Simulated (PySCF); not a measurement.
Compound: 1-isocyanoprop-2-yne, C4H3N.
SMILES: `[C-]#[N+]CC#C`

The closed-shell ground state was solved at several levels (PySCF, density fitting, gas phase, non-relativistic). Isolated species at its PBE0-D3(BJ)/def2-TZVP geometry, gas phase.

```tsv
level	basis functions	HOMO (eV)	LUMO (eV)	gap (eV)	dipole (D)
wB97X-D/pcSseg-2	222	-10.39	1.72	12.11	3.63
PBE0/pcSseg-2	222	-8.52	-0.08	8.44	3.62
KT3/pcSseg-2	222	-7.29	-1.06	6.23	3.51
```

Task: What might B97-2/pcSseg-2 (222 basis functions) give for the same quantities?

Result: HOMO -8.25 eV, LUMO -0.11 eV, gap 8.14 eV, dipole 3.59 D.

Task: Over all these levels, which gives the widest orbital gap and which the narrowest?

Result: wB97X-D/pcSseg-2 (range-separated hybrid) has the widest, 12.11 eV, and KT3/pcSseg-2 (GGA) the narrowest, 6.23 eV. From the narrowest to the widest the HOMO moves by -3.10 eV and the LUMO by +2.78 eV.

Task: In the pcSseg-2 basis, how does the gap go with the fixed share of exact exchange?

Result: KT3 (0 %) 6.23 eV; B97-2 (21 %) 8.14 eV; PBE0 (25 %) 8.44 eV. Each rise in the share widens the gap here.

Task: How far do the dipole and the HOMO energy spread over the levels?

Result: The dipole runs from 3.51 to 3.63 D (mean 3.59 D) and the HOMO from -10.39 to -7.29 eV.

Wall times with 8 atoms in the input: B97-2/pcSseg-2 NMR shielding, 13 s; wB97X-D/pcSseg-2 NMR shielding, 18 s; PBE0/pcSseg-2 NMR shielding, 19 s; KT3/pcSseg-2 NMR shielding, 22 s. They ran on one thread of Arm Neoverse V1. The times give a sense of scale, and aren't a controlled comparison. The hosts were shared, so the times are rough.
